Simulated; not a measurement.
**Scan of [BH₂···H···CN], doublet**

Starting geometry:

```xyz
6

B    -2.3049    0.0000    0.0000
H    -2.9016    1.0336    0.0000
H    -2.9016   -1.0336    0.0000
H    -1.1114    0.0000    0.0000
N     1.7612    0.0000    0.0000
C     0.6011    0.0000    0.0000
```

From there H4 is moved from one fragment to the other while all else, the fragments' distance too, stays fixed; atoms are numbered as listed. Energies are in eV, counted from the starting geometry at the same level.

Basis cc-pVDZ. Correlated methods freeze the noble-gas cores. Prefix R: restricted or restricted open-shell reference; prefix U: unrestricted.

Unrestricted rows (U) aren't spin-pure: their determinants' ⟨S²⟩ exceeds S(S+1) by up to 0.34, so they mix in states of higher spin, at the starting point too.

Full CI isn't at hand for all of this; UCCSDT(Q) serves as the reference, and is uncertain by about the last step of the cluster series. The frozen core follows each run's orbitals, which can shift R against U totals by a few meV.

| distance B1-H4 (Å) | UCCSDT(Q) | error UHF | error UCCSD | error UCCSD(T) | error BCCD(T) | error UCCSDT | error RCCSDT(Q) |
| --- | --- | --- | --- | --- | --- | --- | --- |
| 1.194 | 0.000 | 0.000 | 0.000 | 0.000 | 0.000 | 0.000 | 0.000 |
| 1.282 | -0.048 | 0.060 | 0.001 | -0.005 | -0.002 | -0.001 | -0.001 |
| 1.460 | -0.097 | 0.131 | -0.007 | -0.020 | -0.008 | -0.002 | -0.003 |
| 1.638 | -0.378 | 0.088 | -0.034 | -0.037 | -0.014 | -0.005 | -0.003 |
| 1.816 | -0.622 | -0.035 | -0.060 | -0.048 | -0.018 | -0.007 | -0.003 |

Errors are those of relative energies. In total energy the starting point itself misses UCCSDT(Q) by: UHF 10.957, UCCSD 0.500, UCCSD(T) 0.110, BCCD(T) 0.077, UCCSDT 0.049, RCCSDT(Q) 0.004 eV.

Spread of the error over the points with a reference, to 1.816 Å (largest less smallest): RCCSDT(Q) 0.003, UCCSDT 0.007, BCCD(T) 0.018, UCCSD(T) 0.048, UCCSD 0.062, UHF 0.166 eV.

Cost: 95 timed runs behind this (inputs of 6 atoms) needed 0.39 to 22 s of wall time each (median 4 s), on 1 to 2 threads of AMD EPYC 7R13, plus one NVIDIA H100 GPU for 25 of the runs. For example: BCCD(T)/cc-pVDZ (5 runs), 4.6 to 7.5 s each on one thread; CCSDT(Q)/cc-pVDZ (10 runs), 6.5 to 9.5 s each on one NVIDIA H100 GPU, with 2 threads; CCSD(T)/cc-pVDZ (10 runs), 4 to 14 s each on one thread. Each time covers all that its run computed. The hosts and some GPUs were shared, and the program was a development build.
